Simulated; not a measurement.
Input for the program: R-BLYP/def2-TZVPPD on CH4 (SMILES C). Files ending in .json are basis or fitting sets from the Basis Set Exchange.

Input:
```yaml
crystal:
  periodic: [false, false, false]
  atoms:
    - {symbol: C, position_ang: [0.06235570, 0.04413691, 4.35265763]}
    - {symbol: H, position_ang: [0.01567030, -0.49466492, 5.29805578]}
    - {symbol: H, position_ang: [0.17687739, 1.10986431, 4.54446124]}
    - {symbol: H, position_ang: [0.91230249, -0.31489472, 3.77409874]}
    - {symbol: H, position_ang: [-0.85601577, -0.12684271, 3.79270451]}
basis:
  gaussian:
    orbitals: def2-TZVPPD.json
hamiltonian:
  xc: {name: BLYP}
scf: {lower_state_search: off}
```

The head of its log:

```
WARN dft: RAYON_NUM_THREADS=1 ignored (pool sized by the plan → 1); use --threads N
Functional definition: BLYP
these checks for a lower state are left out or cut short: stability, starts, cluster_reference, orbital_swaps, neighbouring_geometries, increment
integrals: 0.01 GiB planned
410 factors; their error is unknown
mean field: 0.20 GiB planned
mean field evaluation 1: about -1093.9027 eV, gradient 6.1e1 eV
mean field evaluation 2: about -1083.7952 eV, gradient 7.9e1 eV
```

### Question
Give the final energy of this run.

### Answer
-40.5016 hartree.
